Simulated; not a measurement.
Born–Oppenheimer molecular dynamics of FH7Si2 (10 atoms, charge 0, multiplicity 1). It starts at the highest image of a converged band. Of that band: Neighbouring images differ by up to 1.8 eV, so the band resolves the path poorly. A vibrational analysis at the climbing image gives one clearly imaginary mode, 1187i cm⁻¹: a first-order saddle point.

All numbers below come from RKS PBE0-D4/6-31G* in the program.

```
ensemble                      : NVE (velocity Verlet)
time step                     : 0.5 fs
steps asked                   : 200
starting velocities drawn for : 300 K
seed                          : 6587
```

First frame:

```xyz
10
Properties=species:S:1:pos:R:3
Si 0.108 -0.191 0.029
H 0.081 0.125 1.701
H 1.345 0.307 -0.618
H -0.805 1.008 -0.004
Si -1.159 -1.913 -0.900
H -2.042 -2.450 0.175
H -2.022 -1.410 -2.007
H -0.300 -3.022 -1.395
F 1.095 -1.558 1.002
H 0.600 -0.689 1.697
```

Task: How far do the bonds stretch over the last three quarters of this one trajectory? (Pairs bonded in most of those frames.)

Result: 
| bond | mean (Å) | spread (Å) | shortest | longest |
| --- | --- | --- | --- | --- |
| Si1–H3 | 1.498 | 0.032 | 1.45 | 1.55 |
| Si1–H4 | 1.500 | 0.025 | 1.45 | 1.54 |
| Si1–Si5 | 2.340 | 0.047 | 2.28 | 2.43 |
| Si1–F9 | 1.688 | 0.168 | 1.43 | 1.92 |
| H2–H10 | 0.743 | 0.004 | 0.74 | 0.75 |
| Si5–H6 | 1.491 | 0.032 | 1.44 | 1.54 |
| Si5–H7 | 1.493 | 0.026 | 1.46 | 1.53 |
| Si5–H8 | 1.493 | 0.021 | 1.46 | 1.52 |

Mean temperature of the second half: 1851 K. The conserved energy stayed within 0.13 meV per atom of its start (net change 0.11 meV per atom), so the integration is sound. The kinetic energy rose, since the run started high on the potential surface and went downhill. It ends in pieces (FH5Si2 + H2), so much of that is their flight and rotation, not heat. A run of 0.1 ps of so small a system gives no equilibrium averages. The orbitals stay closed-shell, which can raise the energy where a bond breaks towards radicals; this wasn't checked here.

The run took 8.9 min on 1 thread of Arm Neoverse V1, with other jobs on the host, peak memory 0.13 GiB.
